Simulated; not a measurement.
One start relaxed at several levels (unnamed code in def2-TZVP; correlated levels with the program's default frozen cores; r2SCANh unrestricted, CAM-B3LYP unrestricted, MP2 restricted, CCSD(T) restricted): [CH3]+, multiplicity 1.

```xyz
4

C      0.0026    -0.0141    -0.0109
H      1.1075    -0.2005     0.0217
H     -0.7361    -0.8201     0.0201
H     -0.3741     1.0347    -0.0310
```
Charge +1, spin multiplicity 1.

MP2 started from a stationary point reached with r2SCANh/def2-TZVP; CCSD(T) started from a stationary point reached with r2SCANh/def2-TZVP. Bonds are judged by distance (1.2 times the sum of covalent radii, 1.32 for bridging hydrogen, 1.5 where pieces are held stiffly; atoms across a flat four-ring of two O, N, S or halogen bridges, and doubly bridged s-block atoms, are not joined).

```csv
level,first stationary point,lowering from it (kcal/mol),final structure,point group,C–H bonds (Å),lowest mode (cm⁻¹),"rough cost (core-s, shared machine)"
r2SCANh,minimum,0.0,"same bonds, trigonal planar",D3h,1.090,1414,20
CAM-B3LYP,minimum,0.0,"same bonds, trigonal planar",D3h,1.092,1412,10
MP2,minimum,0.0,"same bonds, trigonal planar",D3h,1.089,1443,8 (from a pre-relaxed start)
CCSD(T),minimum,0.0,"same bonds, trigonal planar",D3h,?,?,20 (from a pre-relaxed start)
```

Estimate the withheld CCSD(T) entries.


- CCSD(T), C–H bonds (Å): 1.093
- CCSD(T), lowest mode (cm⁻¹): 1423

No other multiplicity that converged ends lower.
r2SCANh, CAM-B3LYP: At the end point <S²> = 0.00.
